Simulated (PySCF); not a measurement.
One of the candidates below gave these computed data.

All candidates are C4H7N.

- NMR, other nuclei: isotropic shieldings of nuclei other than C and H, by class: 60 (1 N) ppm [GIAO PBE0/pcSseg-1]
- 13C NMR: chemical shifts (computed TMS as zero) by class: 180.0 (1 C), 43.5 (1 C), 26.9 (2 C) ppm [GIAO PBE0/pcSseg-1]
- Dipole: 3.89 D [PBE0/pcSseg-1]
- Couplings: largest of the computed one-bond spin–spin couplings (means over like bonds): 13C–1H +147.8, 13C–1H +135.0 (×6), 13C–13C +36.4 (×2), 15N–13C -14.0, 15N–13C -11.0 Hz [B3LYP/pcJ-1, spin–dipole term left out for some pairs]
- Rotational structure: rotational constants A, B, C: 8.014, 4.412, 3.151 GHz [GFN2-xTB]
- 1H NMR: chemical shifts (computed TMS as zero) by class: 3.65 (1 H), 1.44 (6 H) ppm [GIAO PBE0/pcSseg-1]

The electronic properties come from PySCF, for the isolated species, density fitting. Levels stand in brackets. Geometry: GFN2-xTB; no solvent, vibrations or thermal averaging. NMR values are class means; diastereotopic atoms form classes of their own.

Question: Which candidate is it?
A. `N=C1CCC1`
B. `N[C@@H]1C=CC1`
C. `[C-]#[N+]C(C)C`
D. `N[C@@H]1[C@H]2C[C@@H]12`
E. `C#CCCN`

Answer: C. It is `[C-]#[N+]C(C)C`. Numbering: `[C-:1]#[N+:2][CH:3]([CH3:4])[CH3:5]`. 4 carbons fall into 3 classes; from least to most shielded: isocyanide carbon [C1] (180.0 ppm), sp3 carbon bound to nitrogen [C3] (43.5 ppm), methyl carbon [C4/C5] (26.9 ppm, 2 C). Hydrogen classes from least to most shielded: 1 H on an sp3 carbon bound to nitrogen, C3 (3.65 ppm), 6 H on 2 methyl carbons, C4/C5 (1.44 ppm, a mean of values up to 0.7 ppm apart in this geometry). The other shieldings belong to: 60 ppm, isocyanide nitrogen [N2]. The couplings run between: +147.8 Hz, sp3 carbon bound to nitrogen [C3] and its hydrogen; +135.0 Hz, methyl carbon [C4] and its hydrogen (with 5 like pairs); +36.4 Hz, sp3 carbon bound to nitrogen [C3] and methyl carbon [C4] (with 1 like pair); -14.0 Hz, isocyanide nitrogen [N2] and sp3 carbon bound to nitrogen [C3]; -11.0 Hz, isocyanide nitrogen [N2] and isocyanide carbon [C1]. The optimised geometry has point group Cs and is an asymmetric top.

The others, at the same levels:
- `N[C@@H]1[C@H]2C[C@@H]12` fails: its computed 13C shifts are 55.5 (1 C), 19.3 (1 C), 3.9 (2 C) ppm, 1H shifts are 1.71 (1 H), 1.43 (2 H), 0.93 (1 H), 0.75 (2 H), -0.07 (1 H) ppm and rotational constant A is 15.986 GHz (against 8.014 GHz).
- `N[C@@H]1C=CC1` fails: it has 4 carbon classes against 3; its computed 13C shifts are 149.8 (1 C), 145.5 (1 C), 59.0 (1 C), 47.4 (1 C) ppm, 1H shifts are 6.38 (1 H), 6.37 (1 H), 4.00 (1 H), 2.89 (1 H), 1.83 (1 H), 0.84 (2 H) ppm and rotational constant A is 10.683 GHz (against 8.014 GHz).
- `N=C1CCC1` fails: it has 4 carbon classes against 3; its computed 13C shifts are 184.1 (1 C), 39.5 (1 C), 39.3 (1 C), 11.4 (1 C) ppm, 1H shifts are 10.59 (1 H), 3.02 (2 H), 2.73 (2 H), 1.81 (2 H) ppm and rotational constant A is 10.983 GHz (against 8.014 GHz).
- `C#CCCN` fails: it has 4 carbon classes against 3; its computed 13C shifts are 85.8 (1 C), 75.4 (1 C), 49.2 (1 C), 30.0 (1 C) ppm, 1H shifts are 3.00 (2 H), 2.18 (2 H), 1.37 (1 H), 0.54 (2 H) ppm and rotational constant A is 24.289 GHz (against 8.014 GHz).

Each candidate is one conformer, not necessarily the lowest. The conformers computed, where there is a choice (atom-mapped SMILES and torsion angles):
- `[NH2:1][C@@H:2]1[C@H:3]2[CH2:4][C@@H:5]12`: H–N1–C2–C3 -90°, H–N1–C2–C3 31°
- `[NH2:1][C@@H:2]1[CH:3]=[CH:4][CH2:5]1`: H–N1–C2–C3 49°, H–N1–C2–C3 169°
- `[CH:1]#[C:2][CH2:3][CH2:4][NH2:5]`: C2–C3–C4–N5 180°, H–N5–C4–C3 -60°, H–N5–C4–C3 60°

Time and hardware: 9 timed runs behind this (inputs of 12 atoms) needed 6.4 to 21 s of wall time each (median 9.4 s), on one thread (processor not recorded). Of these: PBE0/pcSseg-1 NMR shielding (5 runs), 6.4 to 9.4 s each; B3LYP/pcJ-1 indirect spin-spin coupling, 15 s. This isn't a like-for-like benchmark.
